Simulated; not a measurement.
**Reading a saddle point**

A first-order saddle point of C2H6N, doublet, PBE0-D4/def2-TZVP, with one imaginary mode of 1601i cm⁻¹:

H1  (-0.763, -0.370, -0.245)
N2  (-1.230, -1.449, 0.134)
C3  (-0.057, 0.732, -0.505)
C4  (1.083, 0.981, 0.097)
H5  (-1.171, -1.338, 1.148)
H6  (-0.461, -2.082, -0.097)
H7  (-0.563, 1.340, -1.248)
H8  (1.653, 1.884, -0.115)
H9  (1.509, 0.303, 0.831)
(Å)

Basis: def2-TZVPP and def2-QZVPP; cores frozen in the correlated methods; orbitals are unrestricted. Extrapolation: Hartree–Fock as exp(−7.88 √X), correlation as X^−2.97.

(1) Which contacts change along the imaginary mode, and what lies on either side? (A judgement: the text doesn't fix the answer.)

(2) Which side is lower, and how far does the saddle lie above each? (To be estimated.)

T1 diagnostic: at most 0.034. ⟨S²⟩ of the unrestricted Hartree–Fock references: 0.76 to 0.95 (a pure state has 0.75). The unrestricted reference is spin-contaminated, which hurts MP2 most.

Results:

(1) Computed: The step is C₂H₃ ([CH][CH2]) + NH₃ → C₂H₄ (C=C) + NH₂, with the molecules in contact on both sides. Shortening one way: H1–C3; lengthening the same way: H1–N2.
```csv
pair,one side (Å),saddle (Å),other side (Å)
H1–C3,2.52,1.33,1.09
H1–N2,1.01,1.24,2.54
```

(2) Computed: The side with H1–C3 short is lower by 13.2 kJ/mol; the saddle lies 68.9 kJ/mol above it and 55.7 kJ/mol above the other (CCSD(T) at an estimated basis limit (MP2 extrapolated from triple and quadruple zeta, plus CCSD(T) − MP2 in triple zeta); electronic energies).

Labels in which every atom is bracketed show which atoms are joined, not bond orders.

For scale, one of the runs: CCSD(T)/def2-TZVPP, 177 basis functions, launched by `dft run in.yaml --threads 4 --pin off --events-out ev --progress --plain --max-ram 9574MiB`. Time: 38 s of wall clock on 4 CPU threads of an Intel Xeon Platinum 8488C; the host was shared. Peak host memory: 4.3 GiB.
